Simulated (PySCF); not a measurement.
Geometry:
| atom | x (Å) | y (Å) | z (Å) |
| --- | --- | --- | --- |
| C1 | -2.309 | 0.222 | -0.702 |
| C2 | -1.188 | -0.531 | -0.008 |
| C3 | 0.122 | 0.231 | -0.028 |
| N4 | 1.180 | -0.503 | 0.629 |
| C5 | 2.452 | 0.181 | 0.595 |
| H6 | -3.248 | -0.333 | -0.661 |
| H7 | -2.480 | 1.195 | -0.232 |
| H8 | -2.075 | 0.403 | -1.754 |
| H9 | -1.045 | -1.505 | -0.490 |
| H10 | -1.455 | -0.740 | 1.033 |
| H11 | -0.005 | 1.184 | 0.500 |
| H12 | 0.376 | 0.495 | -1.073 |
| H13 | 1.270 | -1.417 | 0.203 |
| H14 | 2.775 | 0.477 | -0.418 |
| H15 | 3.226 | -0.452 | 1.031 |
| H16 | 2.392 | 1.093 | 1.196 |

Geometry: PBE0-D3(BJ)/def2-TZVP; GIAO absolute shieldings from PySCF, gas phase, non-relativistic, averaged over equivalent atoms.

At wB97X-D/pcSseg-2 (334 basis functions, 64 s wall time on 1 thread of an Arm Neoverse V1, shared host):
```tsv
atoms	σ (ppm)
C3	125.5
C5	145.9
C2	157.3
C1	171.9
N4	217.2
H14/H15/H16	29.15
H11/H12	29.22
H9/H10	30.17
H6/H7/H8	30.67
H13	31.77
```

Task: Estimate the result of repeating the calculation with PBE0/pcSseg-2.

Result: 
```tsv
atoms	σ at PBE0/pcSseg-2	change
C3	124.7	-0.8
C5	145.5	-0.4
C2	156.9	-0.4
C1	171.8	-0.1
N4	215.1	-2.1
H14/H15/H16	29.01	-0.14
H11/H12	29.08	-0.14
H9/H10	30.03	-0.14
H6/H7/H8	30.56	-0.11
H13	31.68	-0.09
```

The largest change is at N4 (amine nitrogen). Cost: 334 basis functions, 50 s wall time on 1 thread of an Arm Neoverse V1, shared host. The order of the carbon signals is the same at both levels.
